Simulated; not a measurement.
in.yaml

```yaml
crystal:
  periodic: [false, false, false]
  atoms:
    - {symbol: Al, position_ang: [0.000000, 0.000000, 0.000000]}
    - {symbol: Li, position_ang: [0.000000, 0.000000, 4.890000]}
basis:
  gaussian: {orbitals: aug-cc-pVTZ}
magnetization: {spin_polarized: true, initial_magnetization: 2}
hamiltonian: {xc: {name: B3LYP}}
```

```sh
$ dft run in.yaml --threads 1 --pin off --events-out ev --progress --plain --max-ram 2393MiB
```

The program prints:

```
509 factors; their error is unknown
mean field evaluation 1: about -6798.4140 eV, gradient 6.1e0 eV
mean field evaluation 2: about -6795.5136 eV, gradient 1.1e1 eV
mean field evaluation 4: about -6799.6913 eV, gradient 5.3e-1 eV
mean field evaluation 8: about -6799.6950 eV, gradient 1.6e-2 eV
mean field evaluation 16: about -6799.6950 eV, gradient 3.6e-5 eV
mean field evaluation 32: about -6799.6240 eV, gradient 1.3e-6 eV
mean field evaluation 64: about -6799.6887 eV, gradient 8.3e-1 eV
mean field -6799.69498599 eV, -249.8841817364 hartree, gradient 9.1e-6 eV, S^2 2.004435; 6 other end points of the search recorded, 0 dependent functions left out
reference -6799.69523143 eV, -249.8841907562 hartree; 9, 7 occupied and 87, 89 virtual orbitals, 509 factors
Total energy: -6799.69523143 eV, -249.8841907562 hartree
```

Ran on 1 thread of Arm Neoverse V2, shared host: 12 s wall, 0.2 GiB peak host memory.
